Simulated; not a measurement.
How the Voigt–Reuss–Hill bulk modulus of rutile SnO2 moves with the method

No measured value is used here.

| level (code) | value (GPa) | cell (Å³/atom) |
|---|---|---|
| LDA | 208 | 11.86 |
| PBE | 172 | 12.58 |
| PBEsol | 191 | 12.18 |
| r²SCAN | 207 | 12.09 |
| HSE06 | 211 | 12.02 |
| PBE0 | 212 | 12.01 |

Each level is taken at its own relaxed cell. Cutoffs differ between the levels. The program's density-functional and Hartree–Fock values are scalar-relativistic unless marked +SOC, with PAW data made under PBE.

The program is a quantum-chemistry and plane-wave code.
